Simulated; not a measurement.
# C2H2 (acetylene): levels of theory compared

Wanted: a comparison of 6 runs (SVWN5/STO-3G, UPBE/STO-3G, r2SCAN/STO-3G, r2SCAN0/STO-3G, CCSD(T)/STO-3G, UCCSD(T)/STO-3G) of C2H2 (acetylene). 

Program for the calculation: unnamed code.

40 further runs of the same task are left out: 7 that didn't finish, 33 set aside as unsound or not needed.

## 1. The system as given

C2H2: 4 atoms, total charge 0, spin state singlet. SMILES: `C#C`. The C2–C1 distance was set to 2.394 Å, away from the relaxed value. At this shape a bond of the SMILES string is far longer than usual.

Bond lengths: C1–H3 1.065 Å, C2–H4 1.065 Å. A long bond or contact: C1–C2 2.394 Å.

## 2. A single-point energy at SVWN5/STO-3G (run 1)

The input, input.yaml:

```yaml
basis:
  gaussian:
    orbitals: STO-3G
crystal:
  periodic: [false, false, false]
  atoms:
    - {symbol: C, position_ang: [0.466491, -1.626268, 0.601188]}
    - {symbol: C, position_ang: [-0.155500, 0.542100, -0.200400]}
    - {symbol: H, position_ang: [0.743191, -2.590668, 0.957688]}
    - {symbol: H, position_ang: [-0.432200, 1.506500, -0.556900]}
hamiltonian:
  xc: {name: SVWN5}
accuracy: high
```

Run with:

```console
$ dft run input.yaml --threads 1 --pin off --max-ram 2610MiB --events-out events.jsonl --progress --plain --runs-dir runs
```

The program printed:

```text
Warning: RAYON_NUM_THREADS=1 ignored (pool sized by the plan → 1); use --threads N
Functional definition: SVWN5
  name "SVWN5"
  exchange = slater_x
  correlation = vwn5_c
185 factors; integrals over basis functions are off by at most 1.6e-8 eV
mean field evaluation 1: about -2042.3605 eV, gradient 7.2e0 eV
mean field evaluation 2: about -2041.8544 eV, gradient 7.3e0 eV
mean field evaluation 4: about -2042.6085 eV, gradient 2.5e0 eV
mean field evaluation 8: about -2042.6289 eV, gradient 1.1e0 eV
mean field evaluation 16: about -2042.6214 eV, gradient 5.1e-4 eV
mean field evaluation 32: about -2042.6214 eV, gradient 7.9e-8 eV
mean field evaluation 64: about -2042.6214 eV, gradient 2.6e-6 eV
mean field -2042.62135979 eV, -75.0649504339 hartree, gradient 1.9e-8 eV, S^2 0.000000; 6 other end points of the search recorded, 0 dependent functions left out
reference -2042.62136133 eV, -75.0649504902 hartree; 7, 7 occupied and 5, 5 virtual orbitals, 185 factors
Total energy: -2042.62136133 eV, -75.0649504902 hartree
```

It took 5.1 s on 1 thread of Arm Neoverse V1, shared host.

## 3. The energy at UPBE/STO-3G (run 2)

Changes to input.yaml since step 2:

```diff
@@ -10,4 +10,7 @@
     - {symbol: H, position_ang: [-0.432200, 1.506500, -0.556900]}
+magnetization:
+  spin_polarized: true
+  initial_magnetization: 0
 hamiltonian:
-  xc: {name: SVWN5}
+  xc: {name: PBE}
 accuracy: high
```

Run with:

```console
$ dft run input.yaml --threads 1 --pin off --max-ram 2610MiB --events-out events.jsonl --progress --plain --runs-dir runs
```

The program printed, cut to the lines that bear on the results:

```text
Warning: RAYON_NUM_THREADS=1 ignored (pool sized by the plan → 1); use --threads N
Functional definition: PBE
  name "PBE"
[...]
185 factors; integrals over basis functions are off by at most 1.6e-8 eV
[...]
mean field -2063.02193365 eV, -75.8146576951 hartree, gradient 5.7e-8 eV, S^2 2.431729; 18 other end points of the search recorded, 0 dependent functions left out
reference -2063.02193541 eV, -75.8146577600 hartree; 7, 7 occupied and 5, 5 virtual orbitals, 185 factors
Total energy: -2063.02193541 eV, -75.8146577600 hartree
```

Wall time 14 s (1 thread of Arm Neoverse V1, shared host); peak memory 0.1 GiB.

Run 3 isn't shown in full; the table further down has it.

## 4. A single-point energy at r2SCAN0/STO-3G (run 4)

The input, run.yaml:

```yaml
crystal:
  periodic: [false, false, false]
  atoms:
    - symbol: C
      position_ang: [0.466491, -1.626268, 0.601188]
    - symbol: C
      position_ang: [-0.155500, 0.542100, -0.200400]
    - symbol: H
      position_ang: [0.743191, -2.590668, 0.957688]
    - symbol: H
      position_ang: [-0.432200, 1.506500, -0.556900]
basis:
  gaussian: {orbitals: STO-3G}
hamiltonian: {xc: {name: r2SCAN0}}
accuracy: high
```

Run with:

```console
$ dft run run.yaml --threads 1 --pin off --max-ram 2610MiB --events-out events.jsonl --progress --plain --runs-dir runs
```

The program printed:

```text
Warning: RAYON_NUM_THREADS=1 ignored (pool sized by the plan → 1); use --threads N
Functional definition: r2SCAN0
  name "r2SCAN0"
  parameter a = 0.25
  parameter k0 = 0.174
  parameter k1 = 0.065
  parameter a1 = 4.9479
  exchange = (1 - a)*r2scan_x(k0 = k0, k1 = k1, a1 = a1) + a*exact_x
  correlation = r2scan_c
185 factors; integrals over basis functions are off by at most 1.6e-8 eV
mean field evaluation 1: about -2061.4332 eV, gradient 4.0e0 eV
mean field evaluation 2: about -2061.4928 eV, gradient 8.3e-1 eV
mean field evaluation 4: about -2061.5101 eV, gradient 2.0e-1 eV
mean field evaluation 8: about -2061.5103 eV, gradient 5.4e-4 eV
mean field evaluation 16: about -2061.5104 eV, gradient 1.6e-3 eV
mean field evaluation 32: about -2061.5103 eV, gradient 5.3e-2 eV
mean field -2061.51027715 eV, -75.7591053433 hartree, gradient 7.4e-8 eV, S^2 0.000000; 4 other end points of the search recorded, 0 dependent functions left out
reference -2061.51027741 eV, -75.7591053531 hartree; 7, 7 occupied and 5, 5 virtual orbitals, 185 factors
Total energy: -2061.51027741 eV, -75.7591053531 hartree
```

It took 6.9 s on 1 thread of Arm Neoverse V1, shared host; peak memory 0.1 GiB.

Run 5 isn't shown in full; the table further down has it.

## 5. A single-point energy at UCCSD(T)/STO-3G (run 6)

The input, molecule.yaml:

```yaml
crystal:
  periodic: [false, false, false]
  atoms:
    - {symbol: C, position_ang: [0.466491, -1.626268, 0.601188]}
    - {symbol: C, position_ang: [-0.155500, 0.542100, -0.200400]}
    - {symbol: H, position_ang: [0.743191, -2.590668, 0.957688]}
    - {symbol: H, position_ang: [-0.432200, 1.506500, -0.556900]}
basis:
  gaussian:
    orbitals: STO-3G
magnetization:
  spin_polarized: true
correlation:
  method: ccsd_t
  frozen_orbitals: {C: 1, H: 0}
accuracy: high
scf:
  omitted_lower_state_checks: [cluster_reference, increment]
```

Run with:

```console
$ dft run molecule.yaml --threads 1 --pin off --max-ram 2610MiB --events-out events.jsonl --progress --plain --runs-dir runs
```

The program printed:

```text
Warning: RAYON_NUM_THREADS=1 ignored (pool sized by the plan → 1); use --threads N
[... 21 lines left out ...]
2 core orbitals not correlated: weight in the atoms' cores, before any rotation towards them, 1.000 or more for the frozen orbitals, at most 0.000 for the correlated occupied ones
[... 55 lines left out ...]
Total energy: -2058.31930949 eV, -75.6418394447 hartree
Checks for a lower state left out: cluster_reference, increment
```

Wall time 0.6 s (1 thread of Arm Neoverse V1, shared host).

## 6. The series

```
run            level  frozen core orbitals  energy (Eh)  wall time
  1     SVWN5/STO-3G                     –   -75.064950      5.1 s
  2      UPBE/STO-3G                     –   -75.814658       14 s
  3    r2SCAN/STO-3G                     –   -75.787244       11 s
  4   r2SCAN0/STO-3G                     –   -75.759105      6.9 s
  5   CCSD(T)/STO-3G                     2   -75.578489     0.24 s
  6  UCCSD(T)/STO-3G                     2   -75.641839      0.6 s
```

## 7. What came out

```
                                          quantity         value
                               run 6: total energy  -75.64184 Eh
run 6: correlation energy (2 core orbitals frozen)     -45.6 mEh
                             run 6: (T) correction     -0.63 mEh
          run 6: ⟨S²⟩ of the reference determinant         2.869
                              run 6: T1 diagnostic         0.024
```

**Reading.** Totals of different functionals can't be ranked against each other. In run 5 the log says that unrestricted orbitals would lower the reference, so the values rest on an unstable closed-shell determinant (other closed-shell runs at this shape may share the fault). In runs 1, 2, 3, 4, 5, 6 the basis is minimal, so the values are rough. Spin contamination of the reference: run 6 ⟨S²⟩ = 2.87, run 2 ⟨S²⟩ = 2.43. Where it is this large, the reference is a mixture of spin states, and values that rest on it are in doubt. All runs together took 38 s, the longest 14 s.
